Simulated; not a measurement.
KZr3: from a trial structure to a relaxed crystal

Theory: DFT PBE, scalar-relativistic, plane waves, PAW. Cutoff 420 eV, Γ-centred k mesh, Gaussian smearing, no spin polarisation in the final step.

The start puts KZr3 on the AlF3 structure type (R-3c, No. 167), with K in place of Al, Zr in place of F, at a guessed volume.

```yaml
crystal:
  lattice:
    - [3.17554, 1.83340, 5.34406]
    - [-3.17554, 1.83340, 5.34406]
    - [0.00000, -3.66679, 5.34406]
  atoms:
    - { symbol: K, position: [0.50000, 0.50000, 0.50000] }
    - { symbol: K, position: [0.00000, 0.00000, 0.00000] }
    - { symbol: Zr, position: [0.17750, 0.32250, 0.75000] }
    - { symbol: Zr, position: [0.75000, 0.17750, 0.32250] }
    - { symbol: Zr, position: [0.32250, 0.75000, 0.17750] }
    - { symbol: Zr, position: [0.82250, 0.67750, 0.25000] }
    - { symbol: Zr, position: [0.25000, 0.82250, 0.67750] }
    - { symbol: Zr, position: [0.67750, 0.25000, 0.82250] }
```

Steps on the 3×3×3 mesh (8 atoms). 11 of 16 steps are shown, and the free energy counts from the last. Trial steps that were taken back and renewals of the plane-wave basis can be among the rows.

| step | ΔF (meV/atom) | V (Å³/atom) | P (GPa) | largest force component (eV/Å) |
| --- | --- | --- | --- | --- |
| 1 | 1863.7 | 23.33 | 13.51 | 2.087 |
| 2 | 1496.8 | 24.92 | 3.92 | 1.702 |
| 4 | 1040.6 | 24.53 | -1.14 | 1.538 |
| 5 | 777.5 | 23.83 | 0.11 | 1.961 |
| 6 | 539.1 | 23.38 | 3.66 | 1.141 |
| 8 | 287.8 | 24.27 | 5.81 | 0.282 |
| 9 | 152.4 | 25.08 | 4.04 | 0.150 |
| 11 | 11.7 | 26.73 | 0.14 | 0.054 |
| 12 | 10.1 | 26.62 | 0.17 | 0.041 |
| 15 | 0.0 | 26.85 | 0.13 | 0.003 |
| 16 | 0.0 | 26.85 | 0.13 | 0.003 |

A final relaxation ran on a 6×6×6 mesh. The relaxed crystal, R-3c (No. 167):

```
K Zr
1.0
     3.89327    2.24778    4.12709
    -3.89327    2.24778    4.12709
     0.00000   -4.49556    4.12709
K Zr
2 6
Direct
  0.50000 0.50000 0.50000
  0.00000 0.00000 0.00000
  0.97741 0.52259 0.75000
  0.75000 0.97741 0.52259
  0.52259 0.75000 0.97741
  0.02259 0.47741 0.25000
  0.25000 0.02259 0.47741
  0.47741 0.25000 0.02259
```

- Volume per atom: 27.09 Å³
- Density: 4.79 g/cm³
- Energy over the elements: 0.95 eV/atom
- Gap on the 6×6×6 mesh: 0 eV (a metal)

Energies over the elements count from the elements' standard structures at the same level, with no empirical corrections.

The final run used a 6×6×6 mesh on its 8-atom cell and 0.10 eV smearing. For metals, differences of a few meV/atom aren't resolved.

Symmetry constrained the relaxation, so the result can be a saddle point.

Cost: 3 runs of about 2.4 core-minutes in all, on Intel Xeon 6975P-C (Granite Rapids) (shared hosts).